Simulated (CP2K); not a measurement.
**CH4Si (SMILES C[SiH]) at GFN1-xTB**

Aim: the vertical ionisation energy of CH4Si at GFN1-xTB, from 2 runs. 

The calculation is run with CP2K 2026.2.

5 further runs of the same task are left out: 1 that didn't finish, 4 set aside as unsound or not needed.

### Step 1. Starting point

CH4Si has 6 atoms, charge 0, and is taken as a singlet. SMILES: `C[SiH]`. Geometry: relaxed at PBE0-D4/def2-TZVP.

Bond lengths: C1–Si2 1.892 Å, C1–H3 1.098 Å, C1–H4 1.091 Å, C1–H5 1.098 Å, Si2–H6 1.531 Å. Angles: C1–Si2–H6 94.2°, Si2–C1–H3 109.7°, Si2–C1–H4 113.8°, Si2–C1–H5 109.5°, H3–C1–H4 109.0°, H3–C1–H5 105.5°, H4–C1–H5 109.0°.

### Step 2. The energy at GFN1-xTB

File molecule.xyz:

```xyz
6

C     -0.093500    -0.366000    -0.370300
Si     0.917300     0.209800     1.122300
H     -1.156900    -0.410100    -0.102200
H      0.215000    -1.335600    -0.763000
H     -0.024000     0.382000    -1.170800
H      0.142200     1.520000     1.284000
```

File gas.inp:

```
&global
 project gas
 run_type ENERGY
 print_level MEDIUM
&end

&force_eval
 method QS
 &dft
  &qs
   method XTB
   eps_default 1.0E-10
   &xtb
    gfn_type 1
    check_atomic_charges F
   &end
  &end
  &poisson
   periodic NONE
   poisson_solver ANALYTIC
  &end
  &scf
   scf_guess ATOMIC
   eps_scf 1.0E-06
   max_scf 40
   &ot
    minimizer DIIS
    preconditioner FULL_SINGLE_INVERSE
   &end
   &outer_scf
    eps_scf 1.0E-06
    max_scf 5
   &end
  &end
  &print
   &moments
    periodic F
    reference COM
    max_moment 1
   &end
   &mo_cubes
    nlumo 1
    nhomo -1
    write_cube F
   &end
   &hirshfeld OFF
   &end
  &end
 &end
 &subsys
  &cell
   abc 10.1 10.9 10.5
   periodic NONE
  &end
  &topology
   coord_file_name molecule.xyz
   coord_file_format XYZ
   &center_coordinates
   &end
  &end
 &end
&end
```

Command:

```
$ OMP_NUM_THREADS=1 cp2k.psmp -i gas.inp > gas.out 2>&1
```

The log of the run:

```text
CP2K| version string:                                       CP2K version 2026.2
[...]
 GLOBAL| Method name                                                        CP2K
[...]
 GLOBAL| Run type                                                         ENERGY
[...]
                             - Atoms:                                          6
[...]
                             - Spherical basis functions:                     21
[...]
 Number of electrons:                                                         12
[...]
     1 OT DIIS     0.80E-01    0.0     0.02526095        -6.0237177446 -6.02E+00
[...]
    10 OT DIIS     0.80E-01    0.0     0.00000059        -6.0280612978 -5.13E-11
  *** SCF run converged in    10 steps ***
[...]
 TB_DIPOLE| Moment [Debye]          0.62212027      -0.55610177       0.23744416
 TB_DIPOLE| Derivative [a.u.]       0.00000000       0.00000000       0.00000000
[...]
 ENERGY| Total FORCE_EVAL ( QS ) energy [hartree]             -6.028061297840481
[...]
```

It took 2.1 s on 1 thread of Intel Xeon Platinum 8259CL at 2.50GHz (Skylake/Cascade Lake), shared host; peak memory 0.19 GiB.

### Step 3. The doublet cation, same level

molecule.xyz is that of step 2.

File calc.inp:

```
&GLOBAL
    PROJECT_NAME calc
    RUN_TYPE ENERGY
    PRINT_LEVEL MEDIUM
&END GLOBAL

&FORCE_EVAL
    METHOD Quickstep
    &DFT
        CHARGE 1
        MULTIPLICITY 2
        UKS T
        &QS
            METHOD XTB
            EPS_DEFAULT 1.0E-10
            &XTB
                GFN_TYPE 1
                CHECK_ATOMIC_CHARGES F
            &END XTB
        &END QS
        &POISSON
            PERIODIC NONE
            POISSON_SOLVER ANALYTIC
        &END POISSON
        &SCF
            SCF_GUESS ATOMIC
            EPS_SCF 1.0E-06
            MAX_SCF 40
            &OT
                MINIMIZER CG
                PRECONDITIONER FULL_ALL
            &END OT
            &OUTER_SCF
                EPS_SCF 1.0E-06
                MAX_SCF 8
            &END OUTER_SCF
        &END SCF
        &PRINT
            &MOMENTS
                PERIODIC F
                REFERENCE COM
                MAX_MOMENT 1
            &END MOMENTS
            &MO_CUBES
                NLUMO 1
                NHOMO -1
                WRITE_CUBE F
            &END MO_CUBES
            &HIRSHFELD OFF
            &END HIRSHFELD
        &END PRINT
    &END DFT
    &SUBSYS
        &CELL
            ABC 10.1 10.9 10.5
            PERIODIC NONE
        &END CELL
        &TOPOLOGY
            COORD_FILE_NAME molecule.xyz
            COORD_FILE_FORMAT XYZ
            &CENTER_COORDINATES
            &END CENTER_COORDINATES
        &END TOPOLOGY
    &END SUBSYS
&END FORCE_EVAL
```

Command:

```
$ OMP_NUM_THREADS=1 cp2k.psmp calc.inp > calc.out
```

The log of the run:

```text
CP2K| version string:                                       CP2K version 2026.2
[...]
 GLOBAL| Method name                                                        CP2K
[...]
 GLOBAL| Run type                                                         ENERGY
[...]
                             - Atoms:                                          6
[...]
                             - Spherical basis functions:                     21
[...]
 Number of electrons:                                                          6
[...]
     1 OT CG       0.15E+00    0.1     0.05643178        -5.5021302579 -5.50E+00
[...]
    12 OT CG       0.18E+00    0.0     0.00000077        -5.5443754867 -3.34E-11
  *** SCF run converged in    12 steps ***
[...]
 TB_DIPOLE| Moment [Debye]         -0.02958810       0.35889381       0.23361488
 TB_DIPOLE| Derivative [a.u.]       0.00000000       0.00000000       0.00000000
[...]
 ENERGY| Total FORCE_EVAL ( QS ) energy [hartree]             -5.544375486737643
[...]
```

Run time: 2.7 s. Hardware: 1 thread of Intel Xeon Platinum 8259CL at 2.50GHz (Skylake/Cascade Lake), shared host; peak memory 0.2 GiB.

### Step 4. What came out

At GFN1-xTB:

| quantity | value |
| --- | --- |
| singlet CH4Si: total energy | -6.02806 Eh |
| singlet CH4Si: dipole moment (from atomic charges alone) | 0.87 D |
| singlet CH4Si: HOMO energy | -9.85 eV |
| singlet CH4Si: dispersion energy | -3.24 kJ/mol |
| doublet cation: total energy | -5.54438 Eh |
| doublet cation: HOMO energy (highest over α and β) | -16.61 eV |
| doublet cation: dispersion energy | -3.24 kJ/mol |
| vertical ionisation energy (to the doublet cation) | 13.162 eV |

In words: Removing an electron at fixed nuclei costs 13.16 eV (1270 kJ/mol). No empirical shift is applied, and without it xTB methods put this difference several eV too high. The dipole (singlet CH4Si) comes from point charges on the atoms alone, without atomic dipoles, so it is partial.
